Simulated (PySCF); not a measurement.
Species: benzyl fluoride, C7H7F.
Bonds: F1–C2, C2–C3, C3–C4 (aromatic), C4–C5 (aromatic), C5–C6 (aromatic), C6–C7 (aromatic), C7–C8 (aromatic), C3–C8 (aromatic). Hydrogens: H9, H10 on C2; H11 on C4; H12 on C5; H13 on C6; H14 on C7; H15 on C8.

Level: wB97X-D/pcSseg-2 in PySCF, non-relativistic, on one gas-phase PBE0-D3(BJ)/def2-TZVP geometry that isn't relaxed in the solvent. The solvent is an IEF-PCM continuum (van der Waals radii × 1.2). Only the electrostatic response of the medium enters.

Gas phase at wB97X-D/pcSseg-2: HOMO -8.98 eV, LUMO 1.30 eV, dipole 1.66 D.

Q: What does the continuum do to the energy, the frontier levels and the dipole at wB97X-D/pcSseg-2 in chloroform?

A: 
```csv
solvent,ε,E(solvent) − E(gas) (kcal/mol),polarisation term (kcal/mol),distortion of the solute (kcal/mol),HOMO (eV),LUMO (eV),dipole (D)
chloroform,4.711,-2.94,-3.25,0.31,-8.93,1.37,2.00
```

The polarisation term is half the interaction of the solute with the surface charges that it induces; the rest is the cost of distorting the solute's density. The sum is the electrostatic part of solvation alone.

Q: Which radius a makes the point-dipole formula ΔE = −[(ε − 1)/(2ε + 1)]·μ²/a³ give the value in chloroform, with the gas-phase dipole?

A: μ = 0.651 au and |ΔE| = 0.00469 Eh give a = 1.68 Å; the farthest nucleus lies 3.17 Å from the centroid of the nuclei, so such a sphere wouldn't even hold the nuclei. The formula assumes a rigid point dipole at the centre of a sphere.

On an Intel Xeon at 2.50 GHz with 2 threads, on a shared host, this took 2.8 min wall, 5.4 min CPU and 2.5 GiB of memory at its peak. This is the whole shielding run at wB97X-D/pcSseg-2 in chloroform, SCF included.

The values belong to the conformer `[F:1][CH2:2][c:3]1[cH:4][cH:5][cH:6][cH:7][cH:8]1`: F1–C2–C3–C4 -169°.

Note: wB97X-D ran without an empirical dispersion term, which enters the total energy and its gradient alone.
